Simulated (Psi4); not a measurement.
# SVWN5/6-311+G(d,p) run of AlNH3Cl (SMILES [NH2][AlH][Cl])

Aim: the energy change on altering one bond length of AlNH3Cl at SVWN5/6-311+G**, from 2 runs. 

The results are computed with Psi4 1.11.

3 further runs of the same task are left out: 2 that didn't finish, 1 set aside as unsound or not needed.

### 1 The system as given

The species is AlNH3Cl (6 atoms), meant as a singlet with charge 0. As SMILES, `[NH2][AlH][Cl]`. Geometry: relaxed at PBE0-D4/def2-TZVP.

Bond lengths: N1–Al2 1.756 Å, Al2–Cl3 2.098 Å, N1–H4 1.007 Å, N1–H5 1.007 Å, Al2–H6 1.570 Å. Angles: N1–Al2–Cl3 117.5°, N1–Al2–H6 121.9°, Cl3–Al2–H6 120.6°, Al2–N1–H4 124.3°, Al2–N1–H5 125.0°, H4–N1–H5 110.7°.

### 2 Energy and gradient at SVWN5/6-311+G(d,p)

Input file alclh3n.inp:

```
memory 1600 MB

molecule {
  0 1
  N     -0.631100     0.250900    -0.718800
  Al     0.477600    -0.073800     0.603600
  Cl     1.413500    -1.951500     0.645600
  H     -1.134300     1.115000    -0.838800
  H     -0.852600    -0.395100    -1.458900
  H      0.769000     0.990400     1.721000
  symmetry c1
  no_reorient
  no_com
}

set {
  basis 6-311+G**
  puream true
  e_convergence 1e-09
  d_convergence 1e-08
  scf_type pk
  dft_radial_points 99
  dft_spherical_points 590
}

result = gradient("scf", dft_functional={"name": "SVWN5", "x_functionals": {"LDA_X": {}}, "c_functionals": {"LDA_C_VWN": {}}})
```

Launch:

```
psi4 alclh3n.inp alclh3n.out -n 1
```

alclh3n.out:

```text
[...]
  Running in c1 symmetry.
[...]
  Nuclear repulsion =  128.961912815538909
[...]
  Multiplicity = 1
[...]
  Nalpha       = 20
  Nbeta        = 20
[...]
    Number of basis functions: 100
[...]
   @RKS iter   1:  -755.80220001179657    2.87830e-02   1.13188e-02 ADIIS/DIIS
[...]
   @RKS iter  13:  -756.33023253252736   -2.61480e-12   1.33706e-09 DIIS
[...]
    Orbital Energies [Eh]
    ---------------------
    Doubly Occupied:
       1A   -100.333841     2A    -55.123281     3A    -13.842844
       4A     -9.134906     5A     -6.992504     6A     -6.988228
       7A     -6.987417     8A     -3.915968     9A     -2.548542
      10A     -2.544472    11A     -2.541246    12A     -0.766246
      13A     -0.736393    14A     -0.449833    15A     -0.417770
      16A     -0.349163    17A     -0.308912    18A     -0.299051
      19A     -0.281338    20A     -0.246395
[...]
  @RKS Final Energy:  -756.33023253252736
   => Energetics <=
    Nuclear Repulsion Energy =            128.9619128155389092
    One-Electron Energy =               -1305.7215383366988135
    Two-Electron Energy =                 472.3130687205583058
    DFT Exchange-Correlation Energy =     -51.8836757319256918
    Empirical Dispersion Energy =           0.0000000000000000
    VV10 Nonlocal Energy =                  0.0000000000000000
    Total Energy =                       -756.3302325325273614
[...]
 Multipole Moments:
 ------------------------------------------------------------------------------------
     Multipole            Electronic (a.u.)      Nuclear  (a.u.)        Total (a.u.)
 ------------------------------------------------------------------------------------
 L = 1.  Multiply by 2.5417464519 to convert [e a0] to [Debye]
 Dipole X            :        -47.0765209           46.4923649           -0.5841559
 Dipole Y            :         58.5822442          -57.9546877            0.6275565
 Dipole Z            :        -25.3609062           24.9702741           -0.3906321
 Magnitude           :                                                    0.9421564
[...]
  -Total Gradient:
     Atom            X                  Y                   Z
    ------   -----------------  -----------------  -----------------
       1       -0.005005726491     0.002204851446    -0.005478905919
       2       -0.002240286828     0.001702525281    -0.001964249728
       3        0.000401664075    -0.000142865751     0.000460041465
       4        0.005264193677    -0.009724943264     0.000797408733
       5        0.002132199277     0.007538184895     0.008010823731
       6       -0.000560180955    -0.001584997862    -0.001841294195
[...]
```

It took 9.3 s on 1 thread of Intel Xeon 6975P-C (Granite Rapids), shared host; peak memory 0.6 GiB.

### 3 The distorted shape: a single-point energy at SVWN5/6-311+G(d,p)

Input file alclh3n.xyz:

```xyz
6
AlClH3N
N     -0.520341     0.573927    -0.348719
Al     0.588359     0.249227     0.973681
Cl     1.524259    -1.628473     1.015681
H     -1.023541     1.438027    -0.468719
H     -0.852600    -0.395100    -1.458900
H      0.879759     1.313427     2.091081
```

Input file alclh3n.py:

```python
import psi4

psi4.set_memory(1600000000)
psi4.set_num_threads(1)
psi4.set_output_file('psi4.out', False)

with open('alclh3n.xyz') as f:
    atoms = ''.join(f.readlines()[2:])
geom = psi4.geometry('0 1\n' + atoms + 'symmetry c1')

options = {'basis': '6-311+G**', 'puream': True, 'e_convergence': 1e-09, 'd_convergence': 1e-08, 'scf_type': 'pk', 'dft_radial_points': 99, 'dft_spherical_points': 590}
psi4.set_options(options)

e, wfn = psi4.energy("scf", dft_functional={"name": "SVWN5", "x_functionals": {"LDA_X": {}}, "c_functionals": {"LDA_C_VWN": {}}}, return_wfn=True)
print(f'scf energy: {e:.10f} Eh')
```

Launch:

```
python alclh3n.py
```

psi4.out:

```text
[...]
  Running in c1 symmetry.
[...]
  Nuclear repulsion =  127.116093047906276
[...]
  Multiplicity = 1
[...]
  Nalpha       = 20
  Nbeta        = 20
[...]
    Number of basis functions: 100
[...]
   @RKS iter   1:  -755.62077509089227    8.15007e-02   1.17567e-02 ADIIS/DIIS
[...]
   @RKS iter  13:  -756.25015163964099   -2.50111e-12   5.12956e-09 DIIS
[...]
    Orbital Energies [Eh]
    ---------------------
    Doubly Occupied:
       1A   -100.331982     2A    -55.123317     3A    -13.868665
       4A     -9.133051     5A     -6.990651     6A     -6.986361
       7A     -6.985573     8A     -3.915807     9A     -2.548187
      10A     -2.544427    11A     -2.541220    12A     -0.738352
      13A     -0.725952    14A     -0.421393    15A     -0.381267
      16A     -0.342357    17A     -0.305939    18A     -0.297051
      19A     -0.280987    20A     -0.239080
[...]
  @RKS Final Energy:  -756.25015163964099
   => Energetics <=
    Nuclear Repulsion Energy =            127.1160930479062756
    One-Electron Energy =               -1302.1814944776187986
    Two-Electron Energy =                 470.5550258943806057
    DFT Exchange-Correlation Energy =     -51.7397761043091862
    Empirical Dispersion Energy =           0.0000000000000000
    VV10 Nonlocal Energy =                  0.0000000000000000
    Total Energy =                       -756.2501516396409897
[...]
 Multipole Moments:
 ------------------------------------------------------------------------------------
     Multipole            Electronic (a.u.)      Nuclear  (a.u.)        Total (a.u.)
 ------------------------------------------------------------------------------------
 L = 1.  Multiply by 2.5417464519 to convert [e a0] to [Debye]
 Dipole X            :          3.0154392           -3.6188018           -0.6033626
 Dipole Y            :         -3.3855275            3.9542214            0.5686939
 Dipole Z            :          1.9203573           -2.3770656           -0.4567083
 Magnitude           :                                                    0.9465948
[...]
```

Standard output:

```text
scf energy: -756.2501516396 Eh
```

Wall time 6.9 s (1 thread of Intel Xeon 6975P-C (Granite Rapids), shared host); peak memory 0.59 GiB.

### 4 Results

Level: SVWN5/6-311+G**.

| quantity | value |
| --- | --- |
| first shape: total energy | -756.33023 Eh |
| first shape: dipole moment | 2.39 D |
| first shape: HOMO energy | -6.70 eV |
| first shape: LUMO energy | -1.58 eV |
| first shape: HOMO–LUMO gap | 5.13 eV |
| first shape: largest force on an atom | 0.576 eV/Å |
| distorted shape: total energy | -756.25015 Eh |
| distorted shape: dipole moment | 2.41 D |
| distorted shape: HOMO energy | -6.51 eV |
| distorted shape: LUMO energy | -2.80 eV |
| distorted shape: HOMO–LUMO gap | 3.70 eV |
| energy change with the N1–H5 bond stretched from 1.007 to 1.511 Å | 2.179 eV |

In words: With the N1–H5 bond stretched from 1.007 to 1.511 Å the energy rises by 2.18 eV (50 kcal/mol). The first shape isn't relaxed at this level, so the change isn't measured from a minimum. The largest force (first shape) is 0.58 eV/Å: the shape isn't a stationary point for this species at this level.
